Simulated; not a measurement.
Saddle point of C2H4NS, doublet (C₂H₃N (CC#N) + HS → C₂H₂N ([CH2][C][N]) + H₂S; bonds formed: H1–S5; bonds broken: H1–C2), PBE0-D4/def2-TZVP structure:

```xyz
8
angstrom
H 0.7354 0.0268 0.5045
C -0.3796 0.8289 -0.0142
C -1.1593 -0.0523 -0.7827
N -1.7709 -0.8109 -1.4054
S 1.8468 -0.8313 0.9972
H -0.8023 1.1481 0.9334
H 0.1955 1.5687 -0.5614
H 1.3345 -1.8780 0.3285
```

Energies are electronic, without zero-point energy. Barriers and step energies count from the start structure reached by relaxing down the imaginary mode; all methods use the PBE0-D4 structures, on which another method's saddle can fall below an end. Computed with an electronic-structure code (basis: def2-TZVPP, with def2-QZVPP for the basis limit); correlated methods freeze the cores; orbitals are unrestricted. B3LYP uses VWN-RPA correlation. Extrapolation: Hartree–Fock as exp(−7.88 √X), correlation as X^−2.97.

| method | barrier (kJ/mol) | step energy (kJ/mol) |
| --- | --- | --- |
| SPW92 | 16.4 | 15.1 |
| PBE-D4 | 39.5 | 17.9 |
| BLYP-D4 | 47.4 | 19.4 |
| r2SCAN-D4 | 49.4 | 14.0 |
| B97M-V | ? | 17.2 |
| PBE0-D4 | 61.6 | 25.4 |
| B3LYP-D4 | 64.6 | 25.7 |
| r2SCAN0-D4 | 66.6 | 21.0 |
| BHLYP-D4 | 89.3 | 32.8 |
| CAM-B3LYP-D4 | 78.6 | 31.9 |
| wB97X-V | ? | 33.0 |
| wB97M-V | 82.6 | 31.3 |
| B2PLYP | 79.5 | 35.5 |
| PBE-QIDH | ? | 39.5 |
| RPA on PBE | 96.4 | 44.9 |
| HF | 133.0 | 33.6 |
| MP2 | 120.6 | 78.7 |
| CCSD | 98.8 | 40.2 |
| CCSD(T) | 90.1 | 39.0 |

(1) Fill in the withheld barriers. (Judge from chemistry; the value comes from the calculation.)

T1 diagnostic: at most 0.029. ⟨S²⟩ of the unrestricted Hartree–Fock references: 0.76 to 0.93 (a pure state has 0.75). The unrestricted reference is spin-contaminated, which hurts MP2 most.

## Answers

(1) By the calculation: B97M-V 61.3; wB97X-V 82.1; PBE-QIDH 84.5 kJ/mol. Each is the energy of the saddle less that of the start structure, by the same method.

For comparison, the barrier by CCSD(T) at an estimated basis limit (MP2 extrapolated from triple and quadruple zeta, plus CCSD(T) − MP2 in triple zeta) is 87.2 kJ/mol.

Labels in which every atom is bracketed show which atoms are joined, not bond orders.

For scale, one of the runs: CCSD(T)/def2-TZVPP, 191 basis functions, launched by `dft run in.yaml --threads 4 --pin off --events-out ev --progress --plain --max-ram 9574MiB`. The run took 2.6 min on 4 CPU threads of an Arm Neoverse V1 (shared host), with 5.4 GiB of host memory at its peak.
